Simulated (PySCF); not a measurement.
Consider 3-methoxypropanal, `COCCC=O` (C4H8O2). Optimised structure (Å), atoms numbered from 1:
```
C     2.0766   -0.6731   -0.3259
O     0.7219   -0.6939    0.0006
C     0.1629    0.5773    0.1513
C    -1.3239    0.4216    0.4025
C    -2.0602   -0.1808   -0.7652
O    -3.1652    0.1446   -1.1083
H     2.2635   -0.1480   -1.2836
H     2.6835   -0.1771    0.4573
H     2.4170   -1.7130   -0.4251
H     0.3391    1.1917   -0.7576
H     0.6351    1.1211    0.9951
H    -1.4551   -0.2634    1.2598
H    -1.7984    1.3792    0.6631
H    -1.4962   -0.9838   -1.3054
```

Energies: M06-2X/def2-TZVP (PySCF, density fitting, integration grid level 3) on PBE0-D3(BJ)/def2-SVP structures. Zero-point and thermal terms (298.15 K, 1 bar) come from unscaled GFN2-xTB harmonic frequencies, with soft modes damped to free rotors in the entropy. These were taken at the GFN2-xTB minima.

Question: Rank these bonds by dissociation enthalpy, weakest first.
A. C3–H
B. C3–C4
C. C4–C5
D. C5–H

Answer: B (327 kJ/mol), C (353 kJ/mol), D (368 kJ/mol), A (389 kJ/mol).

Not ranked, since the method can't order them against a listed neighbour: C1–O2 (358 kJ/mol), C4–H (376 kJ/mol), C1–H (401 kJ/mol).

Question: For C4–H, what are ΔE (electronic) and ΔG(298 K) of the homolysis?

Answer: ΔE = 407 and ΔG = 341 kJ/mol, beside ΔH = 376 kJ/mol. The radicals are `COC[CH]C=O` and H•.

Caveats: thermal terms of C4H7O2• come from a GFN2-xTB structure of other bonding; the order of C4–C5 and C1–O2, of C1–O2 and C5–H, of C5–H and C4–H is undecided: the gaps lie inside the method's error (some 10 kJ/mol, one structure a species); in free energy C3–H and C1–H (by 7.2 kJ/mol) differ by less than the method's error (some 10 kJ/mol), so that order is undecided; radicals beside a multiple bond are drawn in one resonance form, and their spin spreads.

The PySCF run behind this (14 atoms in its input) needed 16 min of wall time on one thread of Arm Neoverse V1, with a peak memory of 0.63 GiB. The host was shared with other jobs, which can slow a run.
